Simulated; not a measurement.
System: NH3, charge 0, multiplicity 3. 
Geometry from a B3LYP-D3(BJ)/def2-TZVP optimisation:
```xyz
4

N      0.0000     0.0000     0.0000
H     -0.6692    -0.8742     0.0049
H     -0.4211     1.0159     0.0515
H      1.0904    -0.1417    -0.0563
```
Charge 0, spin multiplicity 3.

Basis-set convergence of Hartree-Fock and CCSD correlation energies (hartree) with the program. Frozen core in correlated methods unless marked; unrestricted references for open shells; no spin-orbit coupling. Non-relativistic.

| basis | functions | E(HF) | E(corr, CCSD) |
|---|---|---|---|
| def2-SVPD | 44 | -55.97014 | -0.19224 |
| def2-TZVPPD | 88 | -56.04592 | -0.22035 |
| def2-QZVPPD | 162 | -56.04964 | -0.23083 |

Extrapolate the correlation energy of the two largest sets (X = 3 and 4) as X^-3.

E(corr) = (64·(-0.23083) - 27·(-0.22035))/37 = -0.2385 Eh, an estimate of the basis-set limit. The largest set recovers 96.8 % of it.
